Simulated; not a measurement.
# Nudged elastic band run: C4H5ClO

Input file:

```yaml
crystal:
  periodic: [false, false, false]
  atoms:
    - { symbol: C, position_ang: [-1.659686, -0.414947, -0.782479] }
    - { symbol: C, position_ang: [-0.605153, 0.589306, -0.395876] }
    - { symbol: C, position_ang: [0.455741, 0.351461, 0.344878] }
    - { symbol: C, position_ang: [1.513748, 0.118277, 1.086375] }
    - { symbol: O, position_ang: [2.748933, -0.26675, 0.675107] }
    - { symbol: Cl, position_ang: [1.474526, 0.289727, 2.827047] }
    - { symbol: H, position_ang: [-2.647451, -0.096349, -0.406877] }
    - { symbol: H, position_ang: [-1.748161, -0.483452, -1.880711] }
    - { symbol: H, position_ang: [-1.439369, -1.414312, -0.381602] }
    - { symbol: H, position_ang: [-0.762344, 1.612549, -0.774596] }
    - { symbol: H, position_ang: [2.734416, -0.34251, -0.290766] }
basis:
  gaussian: { orbitals: def2-SVP }
hamiltonian:
  xc: b3lyp
neb:
  order_check: false
  images: 7
  f_tol: 0.05
  max_iterations: 60
  final_atoms:
    - { symbol: C, position_ang: [-1.37402327, -0.3352125, -1.12510226] }
    - { symbol: C, position_ang: [-0.00942119, -0.15759725, -0.54955213] }
    - { symbol: C, position_ang: [0.25947703, 0.19761664, 0.7196635] }
    - { symbol: C, position_ang: [1.65671196, 0.34090873, 1.17201286] }
    - { symbol: O, position_ang: [2.65104534, 0.18250673, 0.53697397] }
    - { symbol: Cl, position_ang: [1.74938643, 0.81861149, 2.92268325] }
    - { symbol: H, position_ang: [-1.52103296, 0.34181234, -1.98486783] }
    - { symbol: H, position_ang: [-1.49629137, -1.35939625, -1.51903097] }
    - { symbol: H, position_ang: [-2.16745435, -0.14475505, -0.38785293] }
    - { symbol: H, position_ang: [-0.52830426, 0.38921749, 1.45087576] }
    - { symbol: H, position_ang: [0.84510665, -0.33071236, -1.21530322] }
  initial_path:
    images:
      - { positions_ang: [[-1.659686, -0.414947, -0.782479], [-0.605153, 0.589306, -0.395876], [0.455741, 0.351461, 0.344878], [1.513748, 0.118277, 1.086375], [2.748933, -0.26675, 0.675107], [1.474526, 0.289727, 2.827047], [-2.647451, -0.096349, -0.406877], [-1.748161, -0.483452, -1.880711], [-1.439369, -1.414312, -0.381602], [-0.762344, 1.612549, -0.774596], [2.734416, -0.34251, -0.290766]] }
      - { positions_ang: [[-1.63573314, -0.43340029, -0.80692438], [-0.59471996, 0.58533034, -0.45001661], [0.44413115, 0.3650745, 0.30575728], [1.51399111, 0.14835465, 1.06700718], [2.70894207, -0.29060392, 0.6381823], [1.42550234, 0.40386885, 2.777539], [-2.6252667, -0.09260535, -0.44411654], [-1.71805427, -0.51578873, -1.90674888], [-1.4291087, -1.40405791, -0.37650599], [-0.68355215, 1.57085312, -0.47157238], [2.65906823, -0.39402526, -0.31210097]] }
      - { positions_ang: [[-1.61178029, -0.45185357, -0.83136975], [-0.58428692, 0.58135468, -0.50415723], [0.43252131, 0.37868799, 0.26663656], [1.51423422, 0.1784323, 1.04763936], [2.66895115, -0.31445784, 0.6012576], [1.37647869, 0.5180107, 2.728031], [-2.60308239, -0.08886171, -0.48135607], [-1.68794754, -0.54812546, -1.93278677], [-1.41884839, -1.39380382, -0.37140998], [-0.60476029, 1.52915724, -0.16854877], [2.58372045, -0.44554053, -0.33343595]] }
      - { positions_ang: [[-1.58782743, -0.47030686, -0.85581513], [-0.57385388, 0.57737901, -0.55829784], [0.42091146, 0.39230149, 0.22751584], [1.51447733, 0.20850995, 1.02827154], [2.62896022, -0.33831175, 0.5643329], [1.32745503, 0.63215255, 2.67852299], [-2.58089809, -0.08511806, -0.51859561], [-1.65784081, -0.58046218, -1.95882465], [-1.40858809, -1.38354972, -0.36631396], [-0.52596844, 1.48746137, 0.13447485], [2.50837268, -0.49705579, -0.35477092]] }
      - { positions_ang: [[-1.56387457, -0.48876015, -0.88026051], [-0.56342084, 0.57340335, -0.61243846], [0.40930162, 0.40591498, 0.18839512], [1.51472045, 0.23858761, 1.00890372], [2.58896929, -0.36216567, 0.5274082], [1.27843137, 0.7462944, 2.62901499], [-2.55871378, -0.08137441, -0.55583514], [-1.62773408, -0.61279891, -1.98486254], [-1.39832778, -1.37329563, -0.36121795], [-0.44717658, 1.44576549, 0.43749847], [2.43302491, -0.54857106, -0.37610589]] }
      - { positions_ang: [[-1.51641175, -0.45037323, -0.94147095], [-0.42492093, 0.3906532, -0.59671687], [0.37184547, 0.3538404, 0.32121221], [1.55021832, 0.26416789, 1.049681], [2.60448831, -0.22599757, 0.52979964], [1.39617014, 0.76437367, 2.70243206], [-2.29929358, 0.02442228, -0.91309332], [-1.5948734, -0.79944825, -1.86840465], [-1.59060943, -1.06616048, -0.36787669], [-0.4674585, 1.18162849, 0.69084279], [2.03604534, -0.49410638, -0.58590522]] }
      - { positions_ang: [[-1.46894892, -0.41198632, -1.00268138], [-0.28642102, 0.20790305, -0.58099529], [0.33438933, 0.30176581, 0.45402931], [1.5857162, 0.28974817, 1.09045829], [2.62000732, -0.08982947, 0.53219108], [1.5139089, 0.78245294, 2.77584912], [-2.03987337, 0.13021897, -1.27035149], [-1.56201273, -0.98609758, -1.75194675], [-1.78289107, -0.75902534, -0.37453544], [-0.48774042, 0.91749149, 0.94418711], [1.63906578, -0.43964171, -0.79570456]] }
      - { positions_ang: [[-1.4214861, -0.37359941, -1.06389182], [-0.14792111, 0.0251529, -0.56527371], [0.29693318, 0.24969123, 0.5868464], [1.62121408, 0.31532845, 1.13123557], [2.63552633, 0.04633863, 0.53458253], [1.63164767, 0.80053221, 2.84926619], [-1.78045316, 0.23601565, -1.62760966], [-1.52915205, -1.17274692, -1.63548886], [-1.97517271, -0.45189019, -0.38119418], [-0.50802234, 0.65335449, 1.19753143], [1.24208621, -0.38517703, -1.00550389]] }
      - { positions_ang: [[-1.37402327, -0.3352125, -1.12510226], [-0.00942119, -0.15759725, -0.54955213], [0.25947703, 0.19761664, 0.7196635], [1.65671196, 0.34090873, 1.17201286], [2.65104534, 0.18250673, 0.53697397], [1.74938643, 0.81861149, 2.92268325], [-1.52103296, 0.34181234, -1.98486783], [-1.49629137, -1.35939625, -1.51903097], [-2.16745435, -0.14475505, -0.38785293], [-0.52830426, 0.38921749, 1.45087576], [0.84510665, -0.33071236, -1.21530322]] }
```

Run as:

```bash
$ dft run input.yaml --threads 2 --pin off --max-ram 3072MiB --backend cpu --events-out ev --progress --plain --runs-dir out
```

Output, in part (warnings, iteration lines):

```
NEB end point (image 0): max|allowed force component| = 1.556e-2 eV/Å (the criterion of neb.relax_end_points is 1.000e-2)
NEB end point (image 8): max|allowed force component| = 3.812e-3 eV/Å (the criterion of neb.relax_end_points is 1.000e-2)
NEB iter   1: max|band force component| = 2.262e1 eV/Å  barrier→ = 11.6800 eV  barrier← = 13.4170 eV  Δτ_max = 0.2000 Å  (274 SCF iters)
NEB iter   2: max|band force component| = 5.054e0 eV/Å  barrier→ = 4.5454 eV  barrier← = 6.2825 eV  Δτ_max = 0.2000 Å  (241 SCF iters)
NEB iter   3: max|band force component| = 5.281e0 eV/Å  barrier→ = 3.5978 eV  barrier← = 5.3349 eV  Δτ_max = 0.1022 Å  (246 SCF iters)
NEB iter   4: max|band force component| = 2.220e0 eV/Å  barrier→ = 3.2194 eV  barrier← = 4.9565 eV  Δτ_max = 0.1966 Å  (222 SCF iters)
NEB iter   5: max|band force component| = 1.623e0 eV/Å  barrier→ = 3.0966 eV  barrier← = 4.8336 eV  Δτ_max = 0.1986 Å  (230 SCF iters)
NEB iter   6: max|band force component| = 1.513e0 eV/Å  barrier→ = 3.2155 eV  barrier← = 4.9525 eV  Δτ_max = 0.2000 Å  (226 SCF iters)
NEB iter   7: max|band force component| = 1.288e0 eV/Å  barrier→ = 3.3073 eV  barrier← = 5.0444 eV  Δτ_max = 0.1422 Å  (220 SCF iters)
NEB iter   8: max|band force component| = 9.696e-1 eV/Å  barrier→ = 3.1403 eV  barrier← = 4.8773 eV  Δτ_max = 0.1273 Å  (226 SCF iters)
NEB iter   9: max|band force component| = 8.300e-1 eV/Å  barrier→ = 2.7506 eV  barrier← = 4.4876 eV  Δτ_max = 0.1987 Å  (224 SCF iters)
NEB iter  10: max|band force component| = 8.790e-1 eV/Å  barrier→ = 2.2321 eV  barrier← = 3.9691 eV  Δτ_max = 0.1001 Å  (225 SCF iters)
NEB iter  11: max|band force component| = 1.276e0 eV/Å  barrier→ = 2.1575 eV  barrier← = 3.8946 eV  Δτ_max = 0.0502 Å  (228 SCF iters)
NEB iter  12: max|band force component| = 1.287e0 eV/Å  barrier→ = 2.1133 eV  barrier← = 3.8503 eV  Δτ_max = 0.0501 Å  (230 SCF iters)
NEB iter  13: max|band force component| = 9.173e-1 eV/Å  barrier→ = 2.0832 eV  barrier← = 3.8203 eV  Δτ_max = 0.1001 Å  (229 SCF iters)
NEB iter  14: max|band force component| = 9.390e-1 eV/Å  barrier→ = 2.0342 eV  barrier← = 3.7713 eV  Δτ_max = 0.0501 Å  (225 SCF iters)
NEB iter  15: max|band force component| = 1.351e0 eV/Å  barrier→ = 2.0542 eV  barrier← = 3.7913 eV  CI = image 5  Δτ_max = 0.0501 Å  (233 SCF iters)
NEB iter  16: max|band force component| = 2.058e0 eV/Å  barrier→ = 2.2550 eV  barrier← = 3.9921 eV  CI = image 5  Δτ_max = 0.0500 Å  (223 SCF iters)
NEB iter  17: max|band force component| = 2.198e0 eV/Å  barrier→ = 2.3026 eV  barrier← = 4.0396 eV  CI = image 5  Δτ_max = 0.1004 Å  (232 SCF iters)
NEB iter  18: max|band force component| = 2.371e0 eV/Å  barrier→ = 2.3325 eV  barrier← = 4.0696 eV  CI = image 5  Δτ_max = 0.2000 Å  (231 SCF iters)
NEB iter  19: max|band force component| = 2.099e0 eV/Å  barrier→ = 2.4809 eV  barrier← = 4.2179 eV  CI = image 5  Δτ_max = 0.1941 Å  (238 SCF iters)
NEB iter  20: max|band force component| = 1.716e0 eV/Å  barrier→ = 2.8417 eV  barrier← = 4.5788 eV  CI = image 5  Δτ_max = 0.1935 Å  (228 SCF iters)
NEB iter  21: max|band force component| = 1.762e0 eV/Å  barrier→ = 3.2439 eV  barrier← = 4.9810 eV  CI = image 5  Δτ_max = 0.1992 Å  (228 SCF iters)
NEB iter  22: max|band force component| = 1.618e0 eV/Å  barrier→ = 3.3528 eV  barrier← = 5.0899 eV  CI = image 5  Δτ_max = 0.2000 Å  (225 SCF iters)
NEB iter  23: max|band force component| = 8.732e-1 eV/Å  barrier→ = 3.3013 eV  barrier← = 5.0384 eV  CI = image 5  Δτ_max = 0.2000 Å  (226 SCF iters)
NEB iter  24: max|band force component| = 1.165e0 eV/Å  barrier→ = 3.2118 eV  barrier← = 4.9489 eV  CI = image 5  Δτ_max = 0.1004 Å  (231 SCF iters)
NEB iter  25: max|band force component| = 5.421e-1 eV/Å  barrier→ = 3.1780 eV  barrier← = 4.9151 eV  CI = image 5  Δτ_max = 0.1422 Å  (220 SCF iters)
NEB iter  26: max|band force component| = 3.574e-1 eV/Å  barrier→ = 3.1532 eV  barrier← = 4.8903 eV  CI = image 5  Δτ_max = 0.0742 Å  (223 SCF iters)
NEB iter  27: max|band force component| = 1.890e-1 eV/Å  barrier→ = 3.1411 eV  barrier← = 4.8781 eV  CI = image 5  Δτ_max = 0.0415 Å  (221 SCF iters)
NEB iter  28: max|band force component| = 1.256e-1 eV/Å  barrier→ = 3.1342 eV  barrier← = 4.8713 eV  CI = image 5  Δτ_max = 0.0450 Å  (227 SCF iters)
NEB iter  29: max|band force component| = 8.109e-2 eV/Å  barrier→ = 3.1302 eV  barrier← = 4.8672 eV  CI = image 5  Δτ_max = 0.0365 Å  (226 SCF iters)
NEB iter  30: max|band force component| = 8.617e-2 eV/Å  barrier→ = 3.1260 eV  barrier← = 4.8630 eV  CI = image 5  Δτ_max = 0.0182 Å  (222 SCF iters)
NEB iter  31: max|band force component| = 6.990e-2 eV/Å  barrier→ = 3.1238 eV  barrier← = 4.8608 eV  CI = image 5  Δτ_max = 0.0182 Å  (214 SCF iters)
NEB iter  32: max|band force component| = 1.103e-1 eV/Å  barrier→ = 3.1215 eV  barrier← = 4.8586 eV  CI = image 5  Δτ_max = 0.0091 Å  (214 SCF iters)
NEB iter  33: max|band force component| = 6.066e-2 eV/Å  barrier→ = 3.1204 eV  barrier← = 4.8574 eV  CI = image 5  Δτ_max = 0.0182 Å  (184 SCF iters)
NEB iter  34: max|band force component| = 6.010e-2 eV/Å  barrier→ = 3.1180 eV  barrier← = 4.8550 eV  CI = image 5  Δτ_max = 0.0182 Å  (214 SCF iters)
NEB iter  35: max|band force component| = 5.783e-2 eV/Å  barrier→ = 3.1155 eV  barrier← = 4.8525 eV  CI = image 5  Δτ_max = 0.0182 Å  (214 SCF iters)
NEB iter  36: max|band force component| = 8.250e-2 eV/Å  barrier→ = 3.1129 eV  barrier← = 4.8500 eV  CI = image 5  Δτ_max = 0.0182 Å  (214 SCF iters)
NEB iter  37: max|band force component| = 1.028e-1 eV/Å  barrier→ = 3.1104 eV  barrier← = 4.8474 eV  CI = image 5  Δτ_max = 0.0182 Å  (216 SCF iters)
NEB iter  38: max|band force component| = 1.256e-1 eV/Å  barrier→ = 3.1077 eV  barrier← = 4.8448 eV  CI = image 5  Δτ_max = 0.0364 Å  (214 SCF iters)
NEB iter  39: max|band force component| = 1.605e-1 eV/Å  barrier→ = 3.1024 eV  barrier← = 4.8394 eV  CI = image 5  Δτ_max = 0.0729 Å  (214 SCF iters)
NEB iter  40: max|band force component| = 2.051e-1 eV/Å  barrier→ = 3.0932 eV  barrier← = 4.8303 eV  CI = image 5  Δτ_max = 0.1458 Å  (222 SCF iters)
NEB iter  41: max|band force component| = 2.029e-1 eV/Å  barrier→ = 3.0831 eV  barrier← = 4.8201 eV  CI = image 5  Δτ_max = 0.1451 Å  (224 SCF iters)
NEB iter  42: max|band force component| = 2.757e-1 eV/Å  barrier→ = 3.0713 eV  barrier← = 4.8084 eV  CI = image 5  Δτ_max = 0.0733 Å  (224 SCF iters)
NEB iter  43: max|band force component| = 4.435e-1 eV/Å  barrier→ = 3.0616 eV  barrier← = 4.7987 eV  CI = image 5  Δτ_max = 0.0368 Å  (228 SCF iters)
NEB iter  44: max|band force component| = 3.858e-1 eV/Å  barrier→ = 3.0572 eV  barrier← = 4.7943 eV  CI = image 5  Δτ_max = 0.0367 Å  (224 SCF iters)
NEB iter  45: max|band force component| = 2.449e-1 eV/Å  barrier→ = 3.0529 eV  barrier← = 4.7899 eV  CI = image 5  Δτ_max = 0.0367 Å  (219 SCF iters)
NEB iter  46: max|band force component| = 2.058e-1 eV/Å  barrier→ = 3.0486 eV  barrier← = 4.7857 eV  CI = image 5  Δτ_max = 0.0736 Å  (223 SCF iters)
NEB iter  47: max|band force component| = 2.306e-1 eV/Å  barrier→ = 3.0402 eV  barrier← = 4.7772 eV  CI = image 5  Δτ_max = 0.0733 Å  (226 SCF iters)
NEB iter  48: max|band force component| = 3.186e-1 eV/Å  barrier→ = 3.0320 eV  barrier← = 4.7691 eV  CI = image 5  Δτ_max = 0.0366 Å  (218 SCF iters)
NEB iter  49: max|band force component| = 3.634e-1 eV/Å  barrier→ = 3.0282 eV  barrier← = 4.7653 eV  CI = image 5  Δτ_max = 0.0366 Å  (220 SCF iters)
NEB iter  50: max|band force component| = 4.088e-1 eV/Å  barrier→ = 3.0248 eV  barrier← = 4.7618 eV  CI = image 5  Δτ_max = 0.0734 Å  (221 SCF iters)
NEB iter  51: max|band force component| = 4.894e-1 eV/Å  barrier→ = 3.0193 eV  barrier← = 4.7564 eV  CI = image 5  Δτ_max = 0.1461 Å  (227 SCF iters)
NEB iter  52: max|band force component| = 4.303e-1 eV/Å  barrier→ = 3.0159 eV  barrier← = 4.7530 eV  CI = image 5  Δτ_max = 0.1479 Å  (224 SCF iters)
NEB iter  53: max|band force component| = 7.028e-1 eV/Å  barrier→ = 3.0155 eV  barrier← = 4.7526 eV  CI = image 5  Δτ_max = 0.0731 Å  (225 SCF iters)
NEB iter  54: max|band force component| = 3.892e-1 eV/Å  barrier→ = 3.0152 eV  barrier← = 4.7522 eV  CI = image 5  Δτ_max = 0.1458 Å  (228 SCF iters)
NEB iter  55: max|band force component| = 7.849e-1 eV/Å  barrier→ = 3.0161 eV  barrier← = 4.7531 eV  CI = image 5  Δτ_max = 0.0728 Å  (221 SCF iters)
NEB iter  56: max|band force component| = 4.975e-1 eV/Å  barrier→ = 3.0179 eV  barrier← = 4.7550 eV  CI = image 5  Δτ_max = 0.0731 Å  (217 SCF iters)
NEB iter  57: max|band force component| = 5.987e-1 eV/Å  barrier→ = 3.0204 eV  barrier← = 4.7575 eV  CI = image 5  Δτ_max = 0.0365 Å  (227 SCF iters)
NEB iter  58: max|band force component| = 3.944e-1 eV/Å  barrier→ = 3.0194 eV  barrier← = 4.7564 eV  CI = image 5  Δτ_max = 0.0730 Å  (222 SCF iters)
NEB iter  59: max|band force component| = 4.706e-1 eV/Å  barrier→ = 3.0096 eV  barrier← = 4.7467 eV  CI = image 5  Δτ_max = 0.0733 Å  (230 SCF iters)
NEB iter  60: max|band force component| = 7.741e-1 eV/Å  barrier→ = 2.9699 eV  barrier← = 4.7069 eV  CI = image 5  Δτ_max = 0.1510 Å  (231 SCF iters)
Error: NEB band did not converge after 60 iterations: max|band force component| = 7.74e-1 eV/Å (threshold 5.0e-2); raise `neb.max_iterations` in a new run, which can start from the last band evaluated (`neb.initial_path`, with `crystal.atoms` and `neb.final_atoms` set to its first and last images), …
```

It did not converge within its limit. The band didn't meet its force threshold, so its energies are provisional: the largest band force was still 0.77 eV/Å, and over the last iterations the top moved between 2.97 and 3.02 eV. Neighbouring images lie up to 2.6 Å apart, so the band is torn or far too coarse. The orbitals stay closed-shell, which can raise the energy where a bond breaks towards radicals; this wasn't checked here.

Final band (atoms are numbered from 1 in the order of the input):

```csv
image,path coordinate (Å),energy (eV),C2–H10 (Å),O5–H11 (Å),C2–H11 (Å)
0,0.00,0.00,1.10,0.97,3.47
1,0.74,0.03,1.10,0.97,3.49
2,1.48,0.13,1.10,0.97,3.75
3,2.23,0.09,1.10,0.97,4.20
4,2.97,0.79,1.09,0.97,4.18
5,3.72,2.97,1.34,0.97,4.11
6,6.24,1.07,2.24,1.05,1.84
7,8.77,-0.94,2.08,3.32,1.10
8,11.36,-1.74,2.14,2.57,1.10
```

The run took 16 min on 2 threads of AMD EPYC 7R43 64-Core Processor (Zen 3) (shared host), peak memory 0.29 GiB.
